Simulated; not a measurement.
Breaking the Li1–H2 bond in LiH (multiplicity 1 held). Energies count from the point at 1.591 Å.


```csv
level,energy at R = 6.363 Å (kcal/mol),minus FCI/cc-pVDZ,cost
U-HF/cc-pVDZ,32.62,-19.22,-
R-MP2/cc-pVDZ,74.05,22.21,-
U-MP2/cc-pVDZ,46.66,-5.18,-
R-SCS-MP2/cc-pVDZ,66.99,15.14,-
U-SCS-MP2/cc-pVDZ,49.47,-2.37,-
R-CCSD/cc-pVDZ,51.84,0.00,-
R-CCSD(T)/cc-pVDZ,51.84,0.00,×1
R-CCSDT(Q)/cc-pVDZ,51.84,0.00,×2
"CASSCF(2,2)/cc-pVDZ",42.96,-8.88,-
"SC-NEVPT2 on CASSCF(2,2)/cc-pVDZ",48.24,-3.60,-
"FIC-NEVPT4(SD) on CASSCF(2,2)/cc-pVDZ",51.05,-0.79,-
"FIC-MRCISD on CASSCF(2,2)/cc-pVDZ",51.71,-0.13,-
"FIC-MRCISD+Q on CASSCF(2,2)/cc-pVDZ",51.80,-0.04,-
FCI/cc-pVDZ,51.84,0.00,-
```

 Full CI is exact for the correlated electrons in its own basis alone.

The rows run from 32.62 (U-HF/cc-pVDZ) to 74.05 kcal/mol (R-MP2/cc-pVDZ). In cc-pVDZ the value moves R-MP2 74.05, R-CCSD 51.84, R-CCSD(T) 51.84, a shift of -22.21 from R-MP2 to R-CCSD(T).

R- and RO- levels are restricted; in cc, def2 and unpolarised 6-31G sets they are followed outwards from rest. U- levels take the lowest unrestricted solution at each point, which mixes spins at long bonds. Active spaces are followed from rest. Full CI gives the lowest state of the spin. With two correlated electrons CCSD equals full CI. Levels need not reach the same state.

Correlated levels freeze the cores.

Doubts at one or more of the structures used: a spin-contaminated determinant (U-HF/cc-pVDZ, U-MP2/cc-pVDZ, U-SCS-MP2/cc-pVDZ); a restricted determinant that unrestricted orbitals would lower (R-MP2/cc-pVDZ, R-SCS-MP2/cc-pVDZ, R-CCSD/cc-pVDZ, R-CCSD(T)/cc-pVDZ, R-CCSDT(Q)/cc-pVDZ); other coupled-cluster roots lie near (R-CCSD/cc-pVDZ, R-CCSD(T)/cc-pVDZ, R-CCSDT(Q)/cc-pVDZ); T1 above 0.05 (R-CCSD/cc-pVDZ, R-CCSD(T)/cc-pVDZ, R-CCSDT(Q)/cc-pVDZ).

Programs: an electronic-structure code with Gaussian orbitals. Each number belongs to the level named beside it.

Costs are rough ratios of core time to R-CCSD(T)/cc-pVDZ (about 0.6 s over the structures, on one shared machine); a dash marks a level with no comparable run of its own.
